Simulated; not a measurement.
System: Si, charge 0, triplet.

Total energies in hartree. UHF or UKS for unpaired electrons; spin-orbit terms are left out. Correlated methods leave the cores frozen. No relativity.

```csv
species,HF/aug-cc-pV(T+d)Z,CCSD(T)/aug-cc-pV(T+d)Z,HF/aug-cc-pV(Q+d)Z,CCSD(T)/aug-cc-pV(Q+d)Z,CCSDT(Q)/aug-cc-pV(Q+d)Z
1: Si (triplet),-288.85669,-288.93415,-288.85846,-288.93799,-288.93878
2: Si- (quartet),-288.88805,-288.98515,-288.88965,-288.98961,-288.99077
```

**Question.** Work out the electron affinity (Si- (quartet) against Si (triplet)) in eV: take Hartree-Fock from aug-cc-pV(Q+d)Z, extrapolate the CCSD(T) correlation energy as X^-3 (X = 3, 4), and add CCSDT(Q) - CCSD(T) in aug-cc-pV(Q+d)Z. 1 hartree = 27.211 eV.

**Answer.** 
Species 1: correlation (64·(-0.07953) - 27·(-0.07746))/37 = -0.08104; step -0.00079; E1 = -288.85846 + (-0.08104) + (-0.00079) = -288.94029
Species 2: correlation (64·(-0.09996) - 27·(-0.09710))/37 = -0.10205; step -0.00116; E2 = -288.88965 + (-0.10205) + (-0.00116) = -288.99286
+1·E1 -1·E2 = 0.05257 hartree = 1.43 eV. Measured: 1.39 eV (pymatgen's periodic table). The composite differs from it by +0.04 eV; core, relativistic and spin-orbit terms are not in it.
